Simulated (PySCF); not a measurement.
CH₃S, doublet, geometry from GFN2-xTB. Base run: MP2/STO-3G (PySCF).

The PySCF input:
```python
from pyscf import gto, scf, mp

mol = gto.Mole()
mol.atom = '''
    C    -1.104298   -0.033029   -0.002672
    S     0.687163    0.020553    0.001663
    H    -1.436201   -0.647450   -0.835764
    H    -1.446032   -0.462069    0.935869
    H    -1.486597    0.978850   -0.110675
'''
mol.basis = 'sto-3g'
mol.charge = 0
mol.spin = 1
mol.verbose = 4
mol.build()

mf = scf.UHF(mol)
mf.kernel()

pt = mp.MP2(mf)
pt.kernel()
print('E(MP2) = %.10f' % pt.e_tot)
mf.analyze()
```

Each row names what was changed in the base input (with any setting that the change needs).

```tsv
change	ΔE vs base (eV)	SCF-reference <S^2>	SCF cycles	SCF-reference dipole (D)
base	0.00	0.754	10	0.69
charge = 1; multiplicity = 3	5.36	2.014	10	-
charge = 0; multiplicity = 4	7.67	3.753	9	1.93
charge = 2; multiplicity = 2	?	?	17	-
charge = -1; multiplicity = 1	5.46	0.000	7	-
charge = 1; multiplicity = 1	7.65	0.000	8	-
charge = 0; multiplicity = 6	27.67	8.758	10	5.89
```

Some entries are withheld; supply them.


- charge = 2; multiplicity = 2, ΔE vs base (eV): 24.06
- charge = 2; multiplicity = 2, SCF-reference <S^2>: 0.760

Open shells are given as the SCF converged; they aren't shown to be the lowest states, and a large step between rows can be another state.

All states are at the same geometry, so the differences are vertical. Another spin state of an ion may lie lower. Anions depend strongly on diffuse functions, and one that lies above the neutral species isn't bound at this level. A row whose <S^2> is well above S(S+1) is a mixture of spin states.
